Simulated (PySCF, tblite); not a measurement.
# Thiirane (C2H4S): isotopologues and vibrational averages, part 2 of 2

PySCF and tblite. Atoms count from 0.

## 10. Displacements along the modes, 2H at atom 3, 2H at atom 4

The job: settings as JSON, then the geometry in Å.

```
{"job": {"xc": "PBE0", "basis": "pcSseg-1", "grid": 2, "temperatures": [200, 300], "kind": "vib", "mass_numbers": [12, 12, 32, 2, 2, 1, 1]}, "charge": 0, "multiplicity": 1}
C     -0.736191    -0.075752     0.005155
C      0.741166    -0.067019    -0.012904
S     -0.010306     1.563650    -0.259591
H     -1.240836    -0.216182     0.959834
H     -1.261330    -0.499290    -0.849620
H      1.270613    -0.201342     0.929137
H      1.250219    -0.484447    -0.880322
```

Standard output:

```text
mode    cm-1    km/mol   phi_rrr   E(+)/cm-1  E(-)/cm-1
  1    657.88    21.57    -128.7     113.91     123.19
  2    673.59     0.00      -0.0     121.89     121.96
  3    692.67     6.37    -168.3     118.78     130.91
  4    695.55     1.01       0.6     125.96     125.97
  5    823.90     4.70     -63.9     146.85     151.43
  6    939.63     3.03      -0.2     170.78     170.99
  7   1004.28     4.00     -25.2     180.00     181.76
  8   1075.00    17.88      39.9     196.39     193.52
  9   1098.33     0.01       0.4     198.26     198.24
 10   1211.67     0.68     218.8     226.27     210.53
 11   1478.66     2.25     102.2     270.23     262.82
 12   2275.00     3.23    -808.4     381.73     439.86
 13   2403.98     0.71       0.2     434.30     434.29
 14   3132.92     7.02   -1338.9     518.37     614.62
 15   3222.94     1.15      -1.6     583.02     583.11
```

It took 2.8 min on 1 thread of Arm Neoverse N1, shared host; peak memory 0.44 GiB.

## 11. Vibrational averages by isotopologue

The job: settings as JSON, then the geometry in Å.

```
{"job": {"xc": "PBE0", "basis": "pcSseg-1", "grid": 2, "temperatures": [200, 300], "kind": "iso"}, "charge": 0, "multiplicity": 1}
C     -0.736191    -0.075752     0.005155
C      0.741166    -0.067019    -0.012904
S     -0.010306     1.563650    -0.259591
H     -1.240836    -0.216182     0.959834
H     -1.261330    -0.499290    -0.849620
H      1.270613    -0.201342     0.929137
H      1.250219    -0.484447    -0.880322
```

Standard output:

```text
parent
  Be/MHz 22129.822 10845.852 8063.919
  B0/MHz 21936.701 10785.157 8002.413
  ZPE/cm-1 12124.5
  <sigma>(0 K)/ppm 160.930 160.921 741.909 28.634 28.634 28.633 28.633
13C at atom 0
  Be/MHz 21635.23 10673.767 7903.346
  B0/MHz 21448.896 10614.714 7843.608
  ZPE/cm-1 12086.0
  <sigma>(0 K)/ppm 160.938 160.931 742.109 28.634 28.634 28.633 28.634
34S at atom 2
  Be/MHz 22129.822 10570.917 7910.942
  B0/MHz 21936.486 10512.375 7851.156
  ZPE/cm-1 12117.5
  <sigma>(0 K)/ppm 160.940 160.931 741.972 28.634 28.634 28.633 28.634
34S at atom 2, 2H at atom 3
  Be/MHz 20123.856 10105.011 7554.083
  B0/MHz 19953.399 10049.729 7498.756
  ZPE/cm-1 11403.6
  <sigma>(0 K)/ppm 161.238 161.017 743.207 28.768 28.641 28.638 28.639
2H at atom 3
  Be/MHz 20125.183 10368.455 7700.527
  B0/MHz 19954.868 10311.118 7643.605
  ZPE/cm-1 11410.7
  <sigma>(0 K)/ppm 161.227 161.006 743.141 28.767 28.640 28.638 28.639
2H at atom 3, 2H at atom 4, 2H at atom 5, 2H at atom 6
  Be/MHz 15520.916 9202.231 6832.5
  B0/MHz 15400.293 9152.579 6784.913
  ZPE/cm-1 9258.9
  <sigma>(0 K)/ppm 161.735 161.726 746.714 28.792 28.792 28.792 28.792
2H at atom 3, 2H at atom 4
  Be/MHz 18536.896 9876.32 7399.775
  B0/MHz 18383.019 9822.352 7346.134
  ZPE/cm-1 10693.0
  <sigma>(0 K)/ppm 161.547 161.094 744.313 28.778 28.779 28.644 28.645
```

Rotational constants (MHz) at equilibrium and in the ground state:

| isotopologue | Be | B0 | zero-point change (cm⁻¹) |
| --- | --- | --- | --- |
| parent | 22129.8, 10845.9, 8063.9 | 21936.7, 10785.2, 8002.4 | 0.0 |
| 13C at atom 0 | 21635.2, 10673.8, 7903.3 | 21448.9, 10614.7, 7843.6 | -38.5 |
| 34S at atom 2 | 22129.8, 10570.9, 7910.9 | 21936.5, 10512.4, 7851.2 | -7.0 |
| 34S at atom 2, 2H at atom 3 | 20123.9, 10105.0, 7554.1 | 19953.4, 10049.7, 7498.8 | -721.0 |
| 2H at atom 3 | 20125.2, 10368.5, 7700.5 | 19954.9, 10311.1, 7643.6 | -713.8 |
| 2H at atom 3, 2H at atom 4, 2H at atom 5, 2H at atom 6 | 15520.9, 9202.2, 6832.5 | 15400.3, 9152.6, 6784.9 | -2865.6 |
| 2H at atom 3, 2H at atom 4 | 18536.9, 9876.3, 7399.8 | 18383.0, 9822.4, 7346.1 | -1431.5 |

Shieldings of the first species (ppm): at equilibrium, the vibrational parts at 0 K, and the averages:

| atom | equilibrium | anharmonic | harmonic | 0 K | 200 K | 300 K |
| --- | --- | --- | --- | --- | --- | --- |
| C0 | 164.63 | -1.55 | -2.15 | 160.93 | 160.85 | 160.75 |
| C1 | 164.63 | -1.55 | -2.16 | 160.92 | 160.84 | 160.74 |
| S2 | 770.78 | -7.93 | -20.95 | 741.91 | 741.44 | 740.56 |
| H3 | 29.26 | -0.18 | -0.44 | 28.63 | 28.63 | 28.62 |
| H4 | 29.26 | -0.18 | -0.44 | 28.63 | 28.63 | 28.62 |
| H5 | 29.26 | -0.18 | -0.44 | 28.63 | 28.63 | 28.62 |
| H6 | 29.26 | -0.18 | -0.44 | 28.63 | 28.63 | 28.62 |

Isotope effects on the shieldings at 0 K (ppb; positive means more shielded):

| atom | 13C at atom 0 | 34S at atom 2 | 34S at atom 2, 2H at atom 3 | 2H at atom 3 | 2H at atom 3, 2H at atom 4, 2H at atom 5, 2H at atom 6 | 2H at atom 3, 2H at atom 4 |
| --- | --- | --- | --- | --- | --- | --- |
| C0 | 7 | 10 | 308 | 297 | 805 | 617 |
| C1 | 10 | 10 | 95 | 85 | 805 | 172 |
| S2 | 200 | 63 | 1297 | 1231 | 4804 | 2404 |
| H3 | 1 | 0 | 134 | 134 | 159 | 145 |
| H4 | 1 | 0 | 7 | 6 | 159 | 145 |
| H5 | 0 | 0 | 6 | 5 | 159 | 11 |
| H6 | 0 | 0 | 6 | 6 | 159 | 11 |

## 12. Tight optimisation and Hessian, xc BP86; basis pcSseg-1; grid 1

The job: settings as JSON, then the geometry in Å.

```
{"job": {"xc": "BP86", "basis": "pcSseg-1", "grid": 1, "temperatures": [200, 300], "j": false, "kind": "geom"}, "charge": 0, "multiplicity": 1}
C     -0.737501    -0.081997     0.006118
C      0.742549    -0.073094    -0.011959
S     -0.010057     1.542680    -0.256103
H     -1.245026    -0.208704     0.952657
H     -1.265226    -0.490192    -0.845065
H      1.274555    -0.193807     0.921796
H      1.254040    -0.475269    -0.875754
```

Standard output:

```text
step   0  E = -12974.3887129 eV  max force = 1.30005
step   1  E = -12974.4376655 eV  max force = 0.11293
step   2  E = -12974.4379970 eV  max force = 0.01088
step   3  E = -12974.4380001 eV  max force = 0.00028
step   4  E = -12974.4380001 eV  max force = 0.00028
step   5  E = -12974.4380001 eV  max force = 0.00025
harmonic wavenumbers (cm-1): 625.2 649.0 813.3 868.1 925.2 1010.4 1023.1 1117.1 1149.2 1414.3 1441.5 3024.7 3025.8 3104.4 3118.0
```

Wall time 2.7 min (1 thread of Arm Neoverse N1, shared host); peak memory 0.38 GiB.

## 13. Displacements along the modes, xc BP86; basis pcSseg-1; grid 1; parent

The job: settings as JSON, then the geometry in Å.

```
{"job": {"xc": "BP86", "basis": "pcSseg-1", "grid": 1, "temperatures": [200, 300], "j": false, "kind": "vib", "mass_numbers": [12, 12, 32, 1, 1, 1, 1]}, "charge": 0, "multiplicity": 1}
C     -0.741380    -0.080885     0.005984
C      0.746444    -0.072085    -0.012204
S     -0.010523     1.586906    -0.263188
H     -1.252434    -0.218386     0.967483
H     -1.273168    -0.503727    -0.855953
H      1.282433    -0.203449     0.936503
H      1.261963    -0.488757    -0.886934
```

Standard output:

```text
mode    cm-1    km/mol   phi_rrr   E(+)/cm-1  E(-)/cm-1
  1    625.25    22.54    -122.1     108.44     116.83
  2    649.03     0.70       0.5     116.93     116.98
  3    813.29     0.71       5.3     147.91     147.73
  4    868.11     0.00       0.1     157.23     157.34
  5    925.23     5.75       1.3     167.24     167.54
  6   1010.35     2.17      30.1     183.86     181.28
  7   1023.15    31.38      -1.1     185.17     184.90
  8   1117.11     1.96    -270.0     191.07     211.74
  9   1149.18     0.00       0.6     207.04     207.17
 10   1414.29     1.35      -0.8     254.82     254.77
 11   1441.54     3.19      80.0     262.71     256.60
 12   3024.74    10.14    -948.5     510.36     581.17
 13   3025.81     9.32     -28.4     544.98     547.04
 14   3104.36     0.00      -0.4     560.34     560.28
 15   3117.99     4.47      -2.4     562.66     562.84
```

Run time: 2.3 min. Hardware: 1 thread of Arm Neoverse N1, shared host; peak memory 0.38 GiB.

## 14. Displacements along the modes, xc BP86; basis pcSseg-1; grid 1; 13C at atom 0

The job: settings as JSON, then the geometry in Å.

```
{"job": {"xc": "BP86", "basis": "pcSseg-1", "grid": 1, "temperatures": [200, 300], "j": false, "kind": "vib", "mass_numbers": [13, 12, 32, 1, 1, 1, 1]}, "charge": 0, "multiplicity": 1}
C     -0.741380    -0.080885     0.005984
C      0.746444    -0.072085    -0.012204
S     -0.010523     1.586906    -0.263188
H     -1.252434    -0.218386     0.967483
H     -1.273168    -0.503727    -0.855953
H      1.282433    -0.203449     0.936503
H      1.261963    -0.488757    -0.886934
```

Standard output:

```text
mode    cm-1    km/mol   phi_rrr   E(+)/cm-1  E(-)/cm-1
  1    617.14    20.45    -139.7     106.34     116.05
  2    640.42     2.25     122.2     119.66     111.24
  3    813.07     0.74      -5.3     147.69     147.88
  4    866.98     0.01       0.0     157.03     157.16
  5    923.53     5.76       1.3     166.96     167.24
  6   1007.53     2.65     -34.4     180.65     183.48
  7   1019.01    31.16      12.9     185.00     183.57
  8   1101.62     1.60     258.3     208.51     188.71
  9   1143.53     0.00      -0.6     206.18     206.03
 10   1411.87     1.35      27.5     255.32     253.50
 11   1437.30     3.33     -78.5     255.90     261.84
 12   3019.77     9.90    1301.3     593.94     498.23
 13   3025.36     9.64    1296.3     594.41     499.73
 14   3095.18     0.60       4.1     559.54     559.17
 15   3114.09     3.84      -3.9     562.73     562.74
```

It took 2.4 min on 1 thread of Arm Neoverse N1, shared host; peak memory 0.38 GiB.

## 15. Vibrational averages by isotopologue, second settings

The job: settings as JSON, then the geometry in Å.

```
{"job": {"xc": "BP86", "basis": "pcSseg-1", "grid": 1, "temperatures": [200, 300], "j": false, "kind": "iso"}, "charge": 0, "multiplicity": 1}
C     -0.741380    -0.080885     0.005984
C      0.746444    -0.072085    -0.012204
S     -0.010523     1.586906    -0.263188
H     -1.252434    -0.218386     0.967483
H     -1.273168    -0.503727    -0.855953
H      1.282433    -0.203449     0.936503
H      1.261963    -0.488757    -0.886934
```

Standard output:

```text
parent
  Be/MHz 21788.004 10507.461 7844.379
  B0/MHz 21587.198 10442.092 7779.739
  ZPE/cm-1 11654.7
  <sigma>(0 K)/ppm 149.335 149.346 679.765 28.215 28.215 28.215 28.215
13C at atom 0
  Be/MHz 21301.539 10340.264 7688.356
  B0/MHz 21107.887 10276.641 7625.574
  ZPE/cm-1 11618.2
  <sigma>(0 K)/ppm 149.342 149.359 680.009 28.215 28.216 28.216 28.216
```

Wall time 7.4 min (1 thread of Arm Neoverse N1, shared host); peak memory 0.44 GiB. This counts the runs that the step sums up.

Rotational constants (MHz) at equilibrium and in the ground state:

| isotopologue | Be | B0 | zero-point change (cm⁻¹) |
| --- | --- | --- | --- |
| parent | 21788.0, 10507.5, 7844.4 | 21587.2, 10442.1, 7779.7 | 0.0 |
| 13C at atom 0 | 21301.5, 10340.3, 7688.4 | 21107.9, 10276.6, 7625.6 | -36.5 |

Shieldings of the first species (ppm): at equilibrium, the vibrational parts at 0 K, and the averages:

| atom | equilibrium | anharmonic | harmonic | 0 K | 200 K | 300 K |
| --- | --- | --- | --- | --- | --- | --- |
| C0 | 153.58 | -1.80 | -2.44 | 149.34 | 149.23 | 149.11 |
| C1 | 153.58 | -1.80 | -2.43 | 149.35 | 149.24 | 149.12 |
| S2 | 713.60 | -10.05 | -23.79 | 679.76 | 679.01 | 677.58 |
| H3 | 28.85 | -0.19 | -0.44 | 28.21 | 28.21 | 28.20 |
| H4 | 28.85 | -0.19 | -0.45 | 28.21 | 28.21 | 28.20 |
| H5 | 28.85 | -0.19 | -0.44 | 28.21 | 28.21 | 28.20 |
| H6 | 28.85 | -0.19 | -0.44 | 28.22 | 28.21 | 28.20 |

Isotope effects on the shieldings at 0 K (ppb; positive means more shielded):

| atom | 13C at atom 0 |
| --- | --- |
| C0 | 7 |
| C1 | 12 |
| S2 | 244 |
| H3 | 1 |
| H4 | 1 |
| H5 | 0 |
| H6 | 0 |

## 16. Summary of results

The summary covers parts 1 to 2.

| quantity | value |
| --- | --- |
| point group | C2v |
| B0 of the first species | 21936.7, 10785.2, 8002.4 MHz |
| zero-point energy | 12125 cm⁻¹ |
| zero-point change of σ(S2) | -28.87 ppm |

**Reading.** Zero-point motion changes the shielding of S2 most, by -28.87 ppm. The largest secondary isotope effect is 4804 ppb on S2, 2 bonds from the change (2H at atom 3, 2H at atom 4, 2H at atom 5, 2H at atom 6).
